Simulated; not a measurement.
The input, for the program:

```yaml
crystal:
  periodic: [false, false, false]
  atoms:
    - {symbol: Co, position_ang: [0.000000, 0.000000, 0.000000]}
    - {symbol: F, position_ang: [0.000000, 0.000000, 1.746400]}
basis:
  gaussian: {orbitals: 6-31G}
magnetization: {spin_polarized: false, initial_magnetization: 3}
hamiltonian: {pseudopotentials: {relativity: none}}
correlation: {method: sc_nevpt2, electrons: valence, active_space: {window: {electrons: 2, orbitals: 3}}}
scf: {lower_state_search: off}
output: {forces: true}
```

```sh
$ dft run in.yaml --threads 1 --pin off --events-out ev --progress --plain --max-ram 2393MiB
```

Question: One thing in this input was set wrong on purpose, beside settings that are merely unusual. What is the gravest fault, and what does the program do?

Answer: Multiplicity of wrong parity. How the run ends: refused.
```
Error: a molecule whose nuclei and cores have a total charge of 36 cannot have a net charge of 0 together with 3 unpaired electrons
```

Timing: the run behind this (2 atoms in its input) lasted 0.03 s of wall time on one thread of Arm Neoverse V2. The host was shared, so the time is rough. The program was a development build.
